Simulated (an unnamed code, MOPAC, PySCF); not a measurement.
Quantity: vertical ionisation energy (energy after one electron is removed minus that of the parent at the parent's geometry), in eV, for 9 gas-phase cases (methanol, `CO`, is counted twice). Each level is set beside frozen-core CCSD(T)/cc-pVTZ (unnamed code) at the same geometry; that level has limits of its own, so these are differences and not errors against nature. The cases were drawn at random from main-group species without core potentials whose T1 diagnostic is under 0.02 (0.04 for open shells) and whose DFT solution showed no instability where it was tested. HF, MP2 and DFT values come from PySCF or the unnamed code, semi-empirical ones (here only minus the HOMO energy) from MOPAC.

| case | reference level | PBE-D3(BJ)/def2-TZVP |
|---|---|---|
| `C/[SiH]=[SiH]\N` | 7.26 | 7.14 |
| `C/C=C/C` | 9.39 | 9.04 |
| `C1=[SiH][SiH2][SiH2]1` | 8.81 | 8.64 |
| `[H]/B=C/CC` | 8.65 | 8.48 |
| `O` | 12.44 | 12.65 |
| `CO` | 10.94 | 10.62 |
| `CO` | 10.94 | 10.63 |
| `COC` | 10.08 | 9.71 |
| `CC=O` | 10.18 | 9.98 |

| level | cases | mean signed difference | mean absolute difference | largest |
|---|---|---|---|---|
| PBE-D3(BJ)/def2-TZVP | 9 | -0.199 | 0.245 | -0.372 |
| frozen-core MP2/cc-pVTZ | 9 | +0.213 | 0.230 | +0.44 |
| B3LYP/6-31G* | 9 | -0.269 | 0.269 | -0.431 |
| PBE/6-31G* | 9 | -0.392 | 0.392 | -0.55 |
| SVWN5/6-31G* | 9 | -0.215 | 0.258 | -0.432 |
| minus the HOMO energy of AM1 | 9 | +0.207 | 0.267 | +0.51 |
| minus the HOMO energy of B3LYP/6-31G* | 9 | -3.22 | 3.22 | -4.54 |
| minus the HOMO energy of HF/3-21G | 9 | +0.418 | 0.56 | +1.09 |
| minus the HOMO energy of HF/6-31G* | 9 | +0.55 | 0.76 | +1.30 |
| minus the HOMO energy of HF/STO-3G | 9 | -1.88 | 1.88 | -3.61 |
| minus the HOMO energy of PBE-D3(BJ)/def2-TZVP | 9 | -4.02 | 4.02 | -5.48 |
| minus the HOMO energy of PM3 | 9 | +0.294 | 0.417 | +1.32 |
| minus the HOMO energy of PM6 | 9 | -0.357 | 0.408 | -0.72 |
| minus the HOMO energy of PM7 | 9 | +0.070 | 0.321 | +0.79 |
| minus the HOMO energy of SVWN5/6-31G* | 9 | -4.34 | 4.34 | -6.20 |
| HF/6-31G* | 9 | -1.40 | 1.40 | -1.64 |
| HF/cc-pVTZ | 9 | -1.38 | 1.38 | -1.59 |

PBE-D3(BJ)/def2-TZVP lies farthest off for `COC` (-0.372 eV); `C/C=C/C` (-0.349 eV); `CO` (-0.314 eV). It lies closest for `C/[SiH]=[SiH]\N` (-0.115 eV); `C1=[SiH][SiH2][SiH2]1` (-0.169 eV); `[H]/B=C/CC` (-0.171 eV).
